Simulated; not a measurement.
Born–Oppenheimer molecular dynamics of C2H6NO (10 atoms, charge 1, multiplicity 1). It starts from a relaxed structure.

Level of theory: UKS BLYP-D4/STO-3G.

| Property | Result |
| --- | --- |
| ensemble | NVT, Langevin thermostat |
| time step | 0.5 fs |
| steps asked | 100 |
| set temperature | 300 K |
| friction | 0.005 /fs |
| temperature schedule | 25 steps to 300 K, then 75 steps to 600 K |
| seed | 148668 |

First frame:

```xyz
10
Properties=species:S:1:pos:R:3
C 0.251 1.822 -0.662
O -0.294 1.004 0.191
C 0.076 -0.758 -0.082
N -0.421 -1.498 0.962
H 0.055 2.927 -0.549
H 0.913 1.475 -1.510
H -0.464 -0.873 -1.054
H 1.190 -0.685 -0.135
H 0.126 -1.617 1.854
H -1.430 -1.798 0.985
```

Problem. What does the run give?

Solution. All steps were run.

```
steps done                                               : 100
time covered                                             : 50 fs
mean temperature over the second half                    : 181 K
spread of the potential energy over the second half      : 5.7 meV per atom
mean potential energy of the second half above the start : 18.6 meV per atom
```

The schedule's set-point averaged 500 K over the second half and the system 181 K, so it lags behind the ramp. A run of 0.05 ps of so small a system gives no equilibrium averages. Limits of this set-up: minimal basis, the dipole of an ion depends on the origin.

Problem. What happens to the structure?

Solution. The same pairs are bonded in the first frame and the last. Pairs count as bonded within 1.25 times the sum of covalent radii (0.12 Å more for H–H). This is one draw of velocities; another would differ in detail.

Problem. How do temperature and energy run in time?

Solution. 
| time (fs) | T (K) | potential energy less start (eV) |
| --- | --- | --- |
| 0.0 | 270 | 0.000 |
| 2.5 | 198 | 0.101 |
| 5.0 | 198 | 0.092 |
| 7.5 | 103 | 0.204 |
| 10.0 | 182 | 0.127 |
| 12.5 | 127 | 0.184 |
| 15.0 | 171 | 0.117 |
| 17.5 | 143 | 0.164 |
| 20.0 | 184 | 0.129 |
| 22.5 | 139 | 0.158 |
| 25.0 | 130 | 0.166 |
| 27.5 | 173 | 0.112 |
| 30.0 | 175 | 0.118 |
| 32.5 | 190 | 0.107 |
| 35.0 | 143 | 0.191 |
| 37.5 | 161 | 0.185 |
| 40.0 | 161 | 0.212 |
| 42.5 | 206 | 0.195 |
| 45.0 | 202 | 0.227 |
| 47.5 | 206 | 0.269 |
| 50.0 | 258 | 0.271 |

Time of the run: 2.8 min on 1 thread of Arm Neoverse V2, with other jobs on the host, peak memory 0.11 GiB.
